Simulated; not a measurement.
The molecule CH, multiplicity 2 (the spin of the measured ground state). The T1 diagnostic near the minimum is 0.109, so single-reference values are doubtful.

Seven points along R, fitted to fifth degree in 1/R; most abundant isotopes. In def2 and cc sets the state is the lowest found near the PBE0 minimum, followed along R.

Cores are frozen in the correlated methods. CBS: X⁻³ extrapolation of the correlation energy, Hartree–Fock from the larger set.

The values were computed with an electronic-structure code (Gaussian basis) for Hartree–Fock, density functionals and correlated methods. Each number belongs to the level named beside it.

Doubts at one or more of the structures used: a spin-contaminated determinant (PBE0/def2-TZVPP, CCSD(T)/aug-cc-pVTZ, CCSD(T)/def2-TZVPP, CCSD(T)/aug-cc-pVQZ, CCSD(T)/def2-QZVPP, CCSD(T)/CBS(aug-cc-pVTZ, aug-cc-pVQZ), CCSD(T)/CBS(def2-TZVPP, def2-QZVPP)); T1 above 0.05 (CCSD(T)/aug-cc-pVTZ, CCSD(T)/def2-TZVPP, CCSD(T)/aug-cc-pVQZ, CCSD(T)/def2-QZVPP, CCSD(T)/CBS(aug-cc-pVTZ, aug-cc-pVQZ), CCSD(T)/CBS(def2-TZVPP, def2-QZVPP)).

Quantity: r_e, from seven points a level.

Costs are ratios of core time to PBE/def2-TZVPP (roughly 1.9 s), for whole runs (searches for the state included, and forces where a run took them) on one shared machine, so rough; each error counts from the measured 1.1199 Å [Huber and Herzberg (1979), NIST Chemistry WebBook].

```
level                                  basis functions  cost
-------------------------------------  ---------------  ----
SVWN5/def2-TZVPP                                    45  ×0.7
PBE/def2-TZVPP                                      45    ×1
BHLYP/def2-TZVPP                                    45    ×1
PBE0/def2-TZVPP                                     45    ×1
wB97X-V/def2-TZVPP                                  45    ×2
B97M-V/def2-TZVPP                                   45    ×2
CCSD(T)/def2-TZVPP                                  45    ×3
CCSD(T)/aug-cc-pVTZ                                 69    ×6
CCSD(T)/def2-QZVPP                                  87   ×10
CCSD(T)/CBS(def2-TZVPP, def2-QZVPP)                  -   ×10
CCSD(T)/aug-cc-pVQZ                                126   ×40
CCSD(T)/CBS(aug-cc-pVTZ, aug-cc-pVQZ)                -   ×40
```

Task: What does the step from CCSD(T)/aug-cc-pVTZ to CCSD(T)/aug-cc-pVQZ cost and buy?

Result: 69 to 126 functions, cost ×6 (rough); the error goes from 0.003 to 0.001 Å.

Each error (Å): SVWN5/def2-TZVPP 0.021; PBE/def2-TZVPP 0.015; BHLYP/def2-TZVPP -0.010; PBE0/def2-TZVPP 0.002; wB97X-V/def2-TZVPP 0.004; B97M-V/def2-TZVPP -0.001; CCSD(T)/def2-TZVPP 0.002; CCSD(T)/aug-cc-pVTZ 0.003; CCSD(T)/def2-QZVPP 0.001; CCSD(T)/CBS(def2-TZVPP, def2-QZVPP) 0.001; CCSD(T)/aug-cc-pVQZ 0.001; CCSD(T)/CBS(aug-cc-pVTZ, aug-cc-pVQZ) 0.000.

The program is a first-principles code.
